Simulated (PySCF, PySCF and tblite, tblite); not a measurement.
# dimethyl-n-propylamine (C5H13N): a scan of pyramidal angle, part 2 of 4

PySCF and tblite. Atoms count from 0.

## 9. Shieldings, coordinate held at 23.8: PBE0/pcSseg-1 in chloroform

Job settings and geometry (Å):

```
{"job": {"kind": "nmr", "xc": "PBE0", "basis": "pcSseg-1", "solvent": "chloroform", "every": 1, "scf": {"conv": 0.001, "max_cycle": 60}, "pop": false}, "charge": 0, "multiplicity": 1}
C      2.099619     0.679378     0.052139
C      1.531112    -0.684689    -0.315166
C      0.158654    -0.561236    -0.981988
N     -0.793239     0.152858    -0.162965
C     -1.812463     0.877218    -0.874598
C     -1.252454    -0.536781     1.013676
H      3.039148     0.572533     0.589668
H      2.277573     1.269121    -0.844317
H      1.392121     1.214047     0.679623
H      1.455972    -1.305595     0.578625
H      2.201812    -1.193409    -1.010913
H      0.277134     0.000535    -1.911679
H     -0.205210    -1.572773    -1.247000
H     -1.344021     1.512626    -1.625238
H     -2.545959     0.225031    -1.380175
H     -2.351375     1.512997    -0.172537
H     -1.857959    -1.431052     0.782781
H     -1.860042     0.142766     1.609818
H     -0.399377    -0.846117     1.613776
```

The log of the run:

```text
final grid: 136872 points
cycle   1  E = -252.7121628101  dE =  4.266e-01  |g| = 3.802e-01  |ddm| = 3.556e+00
cycle   2  E = -252.7068518436  dE =  5.311e-03  |g| = 4.202e-01  |ddm| = 8.001e-01
cycle   3  E = -252.7525688670  dE = -4.572e-02  |g| = 4.441e-02  |ddm| = 4.349e-01
cycle   4  E = -252.7528382180  dE = -2.694e-04  |g| = 2.486e-02  |ddm| = 5.031e-02
converged SCF energy = -252.7528382180

GIAO shielding tensors (ppm)
atom      isotropic    diamagn.    paramagn.     s11        s22        s33       span
  0 C      174.191     248.058     -73.867    160.467    174.565    187.542     27.074
  1 C      162.749     248.551     -85.802    148.889    165.579    173.779     24.890
  2 C      128.536     247.247    -118.711    106.519    119.863    159.226     52.707
  3 N      245.769     325.700     -79.931    191.957    263.954    281.396     89.439
  4 C      138.003     245.478    -107.475    107.480    120.287    186.242     78.762
  5 C      147.458     247.486    -100.027    117.371    137.641    187.362     69.991
  6 H       30.759      28.883       1.876     26.100     27.933     38.245     12.145
  7 H       31.157      30.320       0.837     27.136     28.618     37.718     10.582
  8 H       30.098      31.867      -1.768     24.562     31.406     34.327      9.766
  9 H       29.999      32.282      -2.283     25.629     29.377     34.990      9.361
 10 H       30.428      30.576      -0.148     25.349     28.619     37.315     11.966
 11 H       29.491      32.953      -3.462     24.564     29.475     34.432      9.868
 12 H       29.236      31.568      -2.332     24.658     28.789     34.261      9.602
 13 H       29.129      30.574      -1.444     24.348     27.277     35.763     11.416
 14 H       29.254      29.013       0.241     25.496     26.231     36.036     10.541
 15 H       29.104      30.041      -0.937     24.890     26.407     36.017     11.127
 16 H       29.925      30.141      -0.216     26.143     26.820     36.813     10.670
 17 H       29.486      30.940      -1.454     25.189     27.010     36.259     11.070
 18 H       28.938      31.979      -3.040     23.404     28.407     35.004     11.600
```

Wall time 16 s (1 thread of Intel Xeon Platinum 8488C, shared host); peak memory 0.88 GiB.

In short: HOMO -5.61 eV, LUMO 1.53 eV; dipole 0.49 D.

The input is unsound on purpose (SCF threshold far too loose), so these values are not to be used.

## 10. Shieldings, coordinate held at -30.7: PBE0/pcSseg-1 in chloroform

Job settings and geometry (Å):

```
{"job": {"kind": "nmr", "xc": "PBE0", "basis": "pcSseg-1", "solvent": "chloroform", "every": 1, "scf": {"conv": 0.001, "max_cycle": 60}, "pop": false}, "charge": 0, "multiplicity": 1}
C      1.821147     1.014363    -0.155799
C      1.415152    -0.453838    -0.080698
C      0.213389    -0.847293    -0.961323
N     -1.137329    -0.480150    -0.565107
C     -1.439272     0.928952    -0.718610
C     -1.460567    -0.908117     0.780742
H      2.803902     1.153485     0.291386
H      1.868831     1.345885    -1.190972
H      1.122470     1.653101     0.376787
H      1.220822    -0.731286     0.956547
H      2.258163    -1.059421    -0.423074
H      0.370305    -0.450028    -1.968130
H      0.211455    -1.940944    -1.039945
H     -1.112426     1.267605    -1.699990
H     -2.521927     1.054154    -0.654871
H     -0.981590     1.565466     0.050101
H     -2.536058    -0.802089     0.928293
H     -0.951558    -0.322113     1.560178
H     -1.198434    -1.958277     0.899711
```

The log of the run:

```text
final grid: 136872 points
cycle   1  E = -252.7099919355  dE =  4.014e-01  |g| = 3.746e-01  |ddm| = 3.547e+00
cycle   2  E = -252.7088698237  dE =  1.122e-03  |g| = 3.928e-01  |ddm| = 7.465e-01
cycle   3  E = -252.7488920880  dE = -4.002e-02  |g| = 4.189e-02  |ddm| = 3.800e-01
cycle   4  E = -252.7491840522  dE = -2.920e-04  |g| = 1.710e-02  |ddm| = 4.104e-02
converged SCF energy = -252.7491840522

GIAO shielding tensors (ppm)
atom      isotropic    diamagn.    paramagn.     s11        s22        s33       span
  0 C      167.699     248.213     -80.514    155.370    163.271    184.455     29.086
  1 C      165.439     249.206     -83.768    148.168    170.291    177.857     29.690
  2 C      123.673     245.876    -122.203    106.265    113.595    151.158     44.893
  3 N      232.593     322.949     -90.356    194.255    248.722    254.803     60.548
  4 C      137.484     248.359    -110.874    112.578    118.763    181.111     68.533
  5 C      142.785     248.352    -105.567    116.157    128.985    183.214     67.056
  6 H       30.428      28.839       1.588     25.625     27.612     38.046     12.421
  7 H       30.756      30.620       0.137     27.245     29.269     35.755      8.510
  8 H       30.428      31.530      -1.102     25.975     30.495     34.814      8.839
  9 H       29.523      32.431      -2.908     25.644     29.930     32.995      7.351
 10 H       30.731      31.073      -0.342     24.695     29.672     37.824     13.129
 11 H       29.111      32.097      -2.986     24.375     29.121     33.837      9.463
 12 H       28.598      31.509      -2.911     22.794     28.986     34.014     11.219
 13 H       29.062      31.141      -2.079     25.959     26.610     34.616      8.657
 14 H       29.122      30.035      -0.912     24.765     26.556     36.044     11.279
 15 H       29.202      31.966      -2.764     24.331     29.454     33.820      9.489
 16 H       29.181      30.006      -0.825     25.114     26.592     35.837     10.723
 17 H       29.355      31.735      -2.379     24.974     28.865     34.228      9.254
 18 H       29.379      30.783      -1.404     25.733     26.364     36.040     10.307
```

It took 17 s on 1 thread of Intel Xeon Platinum 8488C, shared host; peak memory 0.83 GiB.

This run: HOMO -5.89 eV, LUMO 1.47 eV; dipole 0.96 D.

The input is unsound on purpose (SCF threshold far too loose), so these values are not to be used.

## 11. Shieldings, coordinate held at -12.2: PBE0/pcSseg-1 in chloroform

Job settings and geometry (Å):

```
{"job": {"kind": "nmr", "xc": "PBE0", "basis": "pcSseg-1", "solvent": "chloroform", "every": 1, "scf": {"conv": 0.001, "max_cycle": 60}, "pop": false}, "charge": 0, "multiplicity": 1}
C      1.860358     0.979128    -0.141048
C      1.521281    -0.505648    -0.143358
C      0.236938    -0.828083    -0.933474
N     -0.988949    -0.328134    -0.384271
C     -1.491381     0.963886    -0.744890
C     -1.474163    -0.879623     0.845687
H      2.802777     1.153544     0.373988
H      1.951669     1.352809    -1.158915
H      1.086824     1.549544     0.364905
H      1.403993    -0.855548     0.884191
H      2.344647    -1.065494    -0.592852
H      0.336919    -0.432251    -1.947650
H      0.149859    -1.919962    -1.007103
H     -1.125270     1.235597    -1.732745
H     -2.584995     0.929671    -0.777980
H     -1.207061     1.763809    -0.040414
H     -2.563498    -0.798957     0.869694
H     -1.079687    -0.371843     1.742652
H     -1.203525    -1.933102     0.902614
```

The log of the run:

```text
final grid: 136872 points
cycle   1  E = -252.7071076295  dE =  4.364e-01  |g| = 3.790e-01  |ddm| = 3.568e+00
cycle   2  E = -252.7011234016  dE =  5.984e-03  |g| = 4.234e-01  |ddm| = 8.213e-01
cycle   3  E = -252.7473547946  dE = -4.623e-02  |g| = 4.242e-02  |ddm| = 4.469e-01
cycle   4  E = -252.7476058048  dE = -2.510e-04  |g| = 2.289e-02  |ddm| = 5.038e-02
converged SCF energy = -252.7476058048

GIAO shielding tensors (ppm)
atom      isotropic    diamagn.    paramagn.     s11        s22        s33       span
  0 C      170.429     248.602     -78.173    158.509    168.557    184.221     25.712
  1 C      159.425     249.530     -90.104    142.899    164.694    170.683     27.784
  2 C      124.168     245.220    -121.051    107.300    111.073    154.133     46.833
  3 N      258.210     327.753     -69.543    190.398    284.480    299.752    109.354
  4 C      139.593     246.002    -106.410    115.434    119.335    184.008     68.574
  5 C      145.836     246.319    -100.483    122.553    128.042    186.913     64.360
  6 H       30.478      28.985       1.493     25.772     27.687     37.977     12.205
  7 H       30.882      30.641       0.242     27.330     28.883     36.434      9.105
  8 H       30.666      32.139      -1.474     26.366     30.847     34.783      8.417
  9 H       29.918      32.592      -2.674     26.133     29.896     33.725      7.592
 10 H       30.659      31.090      -0.431     25.267     29.217     37.492     12.226
 11 H       29.056      32.085      -3.029     24.229     29.113     33.824      9.595
 12 H       28.443      31.312      -2.869     22.672     28.896     33.761     11.089
 13 H       28.908      30.836      -1.928     25.707     26.607     34.410      8.704
 14 H       28.912      29.517      -0.605     24.031     26.575     36.131     12.100
 15 H       28.657      30.862      -2.206     23.409     27.653     34.908     11.499
 16 H       29.122      29.698      -0.576     24.877     26.483     36.005     11.128
 17 H       28.870      30.980      -2.109     23.736     27.518     35.356     11.620
 18 H       29.181      30.573      -1.393     25.540     26.479     35.524      9.984
```

It took 17 s on 1 thread of Intel Xeon Platinum 8488C, shared host; peak memory 0.83 GiB.

In short: HOMO -5.25 eV, LUMO 1.45 eV; dipole 0.16 D.

The input is unsound on purpose (SCF threshold far too loose), so these values are not to be used.

## 12. Shieldings, coordinate held at 12.4: PBE0/pcSseg-1 in chloroform

Job settings and geometry (Å):

```
{"job": {"kind": "nmr", "xc": "PBE0", "basis": "pcSseg-1", "solvent": "chloroform", "every": 1, "scf": {"conv": 0.001, "max_cycle": 60}, "pop": false}, "charge": 0, "multiplicity": 1}
C      1.995499     0.847117    -0.136701
C      1.564562    -0.608415    -0.253097
C      0.186434    -0.737239    -0.920241
N     -0.844352    -0.074763    -0.169300
C     -1.602179     0.992164    -0.749445
C     -1.431855    -0.755600     0.945603
H      2.952241     0.925536     0.374494
H      2.095035     1.296196    -1.122717
H      1.251614     1.407023     0.424006
H      1.525644    -1.053859     0.742439
H      2.292904    -1.169224    -0.842963
H      0.235810    -0.291176    -1.916390
H     -0.045989    -1.806444    -1.051271
H     -0.975355     1.559970    -1.434384
H     -2.492742     0.643297    -1.302891
H     -1.944994     1.665246     0.040419
H     -2.310723    -1.362957     0.664807
H     -1.753569    -0.028531     1.694762
H     -0.694782    -1.413484     1.400431
```

The log of the run:

```text
final grid: 136872 points
cycle   1  E = -252.7063412892  dE =  4.385e-01  |g| = 3.819e-01  |ddm| = 3.564e+00
cycle   2  E = -252.6988441865  dE =  7.497e-03  |g| = 4.332e-01  |ddm| = 8.201e-01
cycle   3  E = -252.7472629118  dE = -4.842e-02  |g| = 4.196e-02  |ddm| = 4.571e-01
cycle   4  E = -252.7474868942  dE = -2.240e-04  |g| = 2.527e-02  |ddm| = 4.954e-02
converged SCF energy = -252.7474868942

GIAO shielding tensors (ppm)
atom      isotropic    diamagn.    paramagn.     s11        s22        s33       span
  0 C      173.409     248.418     -75.008    159.383    173.948    186.897     27.514
  1 C      159.896     248.697     -88.801    145.953    163.057    170.679     24.726
  2 C      129.242     245.743    -116.500    110.223    117.946    159.557     49.334
  3 N      262.309     329.557     -67.247    190.517    287.229    309.182    118.666
  4 C      139.921     245.096    -105.176    111.978    121.350    186.434     74.456
  5 C      146.931     245.929     -98.998    119.169    134.167    187.459     68.290
  6 H       30.677      29.028       1.649     25.946     27.942     38.143     12.197
  7 H       31.102      30.516       0.586     27.273     28.591     37.442     10.169
  8 H       30.300      32.252      -1.952     25.588     31.059     34.253      8.666
  9 H       30.218      32.411      -2.193     25.706     29.735     35.213      9.506
 10 H       30.619      30.849      -0.230     25.589     28.699     37.568     11.979
 11 H       29.545      32.412      -2.867     24.656     29.544     34.437      9.781
 12 H       28.822      31.284      -2.462     23.704     28.585     34.176     10.472
 13 H       29.081      31.070      -1.989     24.188     27.982     35.074     10.886
 14 H       28.868      28.862       0.006     24.226     26.139     36.237     12.011
 15 H       29.002      30.309      -1.307     24.589     26.559     35.859     11.270
 16 H       29.212      29.204       0.008     24.517     26.553     36.566     12.049
 17 H       29.326      30.672      -1.346     24.466     27.202     36.311     11.844
 18 H       29.043      31.396      -2.352     23.959     27.954     35.216     11.257
```

Run time: 16 s. Hardware: 1 thread of Intel Xeon Platinum 8488C, shared host; peak memory 0.83 GiB.

Key values: HOMO -5.24 eV, LUMO 1.52 eV; dipole 0.21 D.

The input is unsound on purpose (SCF threshold far too loose), so these values are not to be used.

## 13. Shieldings, coordinate held at 31.9: PBE0/pcSseg-1 in chloroform

Job settings and geometry (Å):

```
{"job": {"kind": "nmr", "xc": "PBE0", "basis": "pcSseg-1", "solvent": "chloroform", "every": 1, "scf": {"conv": 0.001, "max_cycle": 60}, "pop": false}, "charge": 0, "multiplicity": 1}
C      2.174042     0.654409     0.047061
C      1.525792    -0.678337    -0.302390
C      0.154755    -0.482393    -0.951481
N     -0.757814     0.274198    -0.108803
C     -1.849809     0.835931    -0.874595
C     -1.260739    -0.508054     1.000053
H      3.128251     0.498080     0.544800
H      2.344937     1.241843    -0.851718
H      1.518605     1.217586     0.704737
H      1.431602    -1.284777     0.599460
H      2.158540    -1.229446    -1.001961
H      0.293694     0.085334    -1.875537
H     -0.268313    -1.468252    -1.221543
H     -1.448742     1.482588    -1.653907
H     -2.484547     0.067843    -1.346826
H     -2.472017     1.438114    -0.213369
H     -1.838785    -1.387458     0.669775
H     -1.906012     0.119651     1.613525
H     -0.432395    -0.849402     1.616251
```

The log of the run:

```text
final grid: 136872 points
cycle   1  E = -252.7146142720  dE =  4.113e-01  |g| = 3.784e-01  |ddm| = 3.543e+00
cycle   2  E = -252.7110965064  dE =  3.518e-03  |g| = 4.087e-01  |ddm| = 7.640e-01
cycle   3  E = -252.7545473316  dE = -4.345e-02  |g| = 4.361e-02  |ddm| = 4.060e-01
cycle   4  E = -252.7548130320  dE = -2.657e-04  |g| = 2.389e-02  |ddm| = 4.670e-02
converged SCF energy = -252.7548130320

GIAO shielding tensors (ppm)
atom      isotropic    diamagn.    paramagn.     s11        s22        s33       span
  0 C      173.477     247.837     -74.359    159.665    173.816    186.951     27.286
  1 C      162.695     248.077     -85.382    150.326    164.764    172.995     22.670
  2 C      124.791     248.799    -124.008    100.450    116.238    157.684     57.234
  3 N      234.190     321.852     -87.661    195.834    245.858    260.878     65.044
  4 C      136.061     246.650    -110.589    107.352    115.232    185.597     78.245
  5 C      143.837     248.521    -104.685    110.565    134.487    186.458     75.893
  6 H       30.747      28.720       2.027     26.083     27.904     38.255     12.172
  7 H       31.132      30.217       0.915     27.092     28.755     37.550     10.458
  8 H       30.056      31.589      -1.534     24.464     31.272     34.432      9.968
  9 H       30.024      32.266      -2.242     25.613     29.607     34.851      9.238
 10 H       30.390      30.524      -0.134     25.238     28.634     37.297     12.058
 11 H       29.461      33.329      -3.868     24.634     29.486     34.264      9.630
 12 H       29.627      32.274      -2.647     25.544     29.363     33.974      8.430
 13 H       29.195      30.572      -1.377     24.564     27.094     35.927     11.364
 14 H       29.692      29.533       0.158     26.412     26.876     35.787      9.376
 15 H       29.171      30.030      -0.859     25.022     26.321     36.171     11.150
 16 H       30.336      30.752      -0.416     27.151     27.305     36.552      9.401
 17 H       29.467      30.989      -1.523     25.212     26.843     36.344     11.132
 18 H       28.936      32.100      -3.164     23.557     28.268     34.983     11.426
```

It took 16 s on 1 thread of Intel Xeon Platinum 8488C, shared host; peak memory 0.89 GiB.

In short: HOMO -6.00 eV, LUMO 1.56 eV; dipole 0.78 D.

The input is unsound on purpose (SCF threshold far too loose), so these values are not to be used.

[end of part 2 of 4]
